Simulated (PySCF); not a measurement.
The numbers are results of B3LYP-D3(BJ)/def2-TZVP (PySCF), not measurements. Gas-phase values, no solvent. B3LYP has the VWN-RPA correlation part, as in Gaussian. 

Reference species (SMILES): `BC(F)(F)F` (neutral, multiplicity 1).

| Item | Result |
|---|---|
| dipole moment | 1.92 D |

Changed species: `FC(F)F` (whole molecule; the reference has whole molecule).

Task: What does the change do to the dipole moment?

Result: the dipole moment decreases by 0.32 D, to 1.60 D.
